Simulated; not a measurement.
Input file:

```yaml
crystal:
  periodic: [false, false, false]
  atoms:
    - {symbol: O, position_ang: [0.000000, 0.199858, 1.434628]}
    - {symbol: O, position_ang: [0.000000, 0.406627, -1.385152]}
    - {symbol: Si, position_ang: [0.000000, -0.387106, -0.083158]}
    - {symbol: H, position_ang: [0.000000, 1.159459, 1.531796]}
basis:
  gaussian: {orbitals: cc-pVTZ}
magnetization: {spin_polarized: true, initial_magnetization: 3}
correlation: {method: ccsdt_q, electrons: outside_noble_gas}
```

```sh
$ dft run in.yaml --threads 2 --pin off --events-out ev --progress --plain --max-ram 24576MiB --backend cuda --devices 0, --max-vram 18GiB
```

Log:

```
1385 factors; integrals over basis functions are off by at most 2.1e-7 eV
mean field evaluation 1: about -11947.9175 eV, gradient 2.3e1 eV
mean field evaluation 2: about -11947.9332 eV, gradient 2.3e1 eV
mean field evaluation 4: about -11951.0840 eV, gradient 4.2e0 eV
mean field evaluation 8: about -11951.3908 eV, gradient 4.9e-1 eV
mean field evaluation 16: about -11951.4168 eV, gradient 2.5e-6 eV
mean field evaluation 32: about -11951.5841 eV, gradient 4.4e-6 eV
mean field evaluation 64: about -11951.4161 eV, gradient 1.8e-1 eV
mean field evaluation 96: about -11951.5838 eV, gradient 1.5e-1 eV
mean field evaluation 128: about -11946.4612 eV, gradient 3.9e-2 eV
mean field evaluation 160: about -11944.2188 eV, gradient 6.5e0 eV
...
cycle  16  -14.38015012 eV  change   -9.3e-5 eV  update   9.7e-5
cycle  17  -14.38022215 eV  change   -7.2e-5 eV  update   6.2e-5
cycle  18  -14.38020871 eV  change    1.3e-5 eV  update   4.1e-5
cycle  19  -14.38023336 eV  change   -2.5e-5 eV  update   2.9e-5
cycle  20  -14.38025100 eV  change   -1.8e-5 eV  update   1.4e-5
cycle  21  -14.38026019 eV  change   -9.2e-6 eV  update   9.6e-6
cycle  22  -14.38026696 eV  change   -6.8e-6 eV  update   5.8e-6
cycle  23  -14.38026929 eV  change   -2.3e-6 eV  update   4.1e-6
cycle  24  -14.38026570 eV  change    3.6e-6 eV  update   2.7e-6
cycle  25  -14.38026497 eV  change    7.3e-7 eV  update   1.7e-6
perturbative correction -0.02430726 eV, -0.0008932755 hartree
Total energy: -11965.98868514 eV, -439.7419733405 hartree
```

Ran on 2 threads of AMD EPYC 7R13 with a shared H100 80 GB, shared host: 2.8 min wall, 1.9 GiB peak host memory.
